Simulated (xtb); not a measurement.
xtb input (GFN2-xTB):

```bash
xtb mol.xyz --gfn 2 --ohess tight --chrg 0 --uhf 1
```
mol.xyz:
```
4

Si     0.23363664     0.22447890     0.21149615
F     -0.71991365    -0.71716475     1.16034776
F     -0.67993740     1.17482613    -0.64880278
F      1.15582920    -0.64541513    -0.70670346
```

End of the output:

```
    mode    ω/cm⁻¹     T·S(HO)/kcal·mol⁻¹    T·S(FR)/kcal·mol⁻¹   T·S(vib)
   ------------------------------------------------------------------------
       1    207.59    -0.61561 ( 99.66%)    -0.63456 (  0.34%)    -0.61568
       2    208.10    -0.61428 ( 99.67%)    -0.63383 (  0.33%)    -0.61434
   ------------------------------------------------------------------------

   temp. (K)  partition function   enthalpy   heat capacity  entropy
                                   cal/mol     cal/K/mol   cal/K/mol   J/K/mol
 298.15  VIB   3.39                 1062.829      6.938      5.994
         ROT  0.190E+05              888.752      2.981     22.557
         INT  0.644E+05             1951.581      9.919     28.551
         TR   0.759E+27             1481.254      4.968     39.219
         TOT                        3432.8351    14.8872    67.7695   283.5475

       T/K    H(0)-H(T)+PV         H(T)/Eh          T*S/Eh         G(T)/Eh
   ------------------------------------------------------------------------
    298.15    0.547057E-02    0.130779E-01    0.321995E-01   -0.191216E-01
   ------------------------------------------------------------------------

         :::::::::::::::::::::::::::::::::::::::::::::::::::::
         ::                  THERMODYNAMIC                  ::
         :::::::::::::::::::::::::::::::::::::::::::::::::::::
         :: total free energy         -16.048231080480 Eh   ::
         ::.................................................::
         :: total energy              -16.029109498084 Eh   ::
         :: zero point energy           0.007607309652 Eh   ::
         :: G(RRHO) w/o ZPVE           -0.026728892048 Eh   ::
         :: G(RRHO) contrib.           -0.019121582396 Eh   ::
         :::::::::::::::::::::::::::::::::::::::::::::::::::::

optimized geometry written to: xtbopt.xyz

           -------------------------------------------------
          | TOTAL ENERGY              -16.029109498084 Eh   |
          | TOTAL ENTHALPY            -16.016031617432 Eh   |
          | TOTAL FREE ENERGY         -16.048231080480 Eh   |
          | GRADIENT NORM               0.000107821057 Eh/α |
          | HOMO-LUMO GAP               4.986694370585 eV   |
           -------------------------------------------------

------------------------------------------------------------------------
------------------------------------------------------------------------
 total:
 SCF:
 ANC optimizer:
 analytical hessian:
```
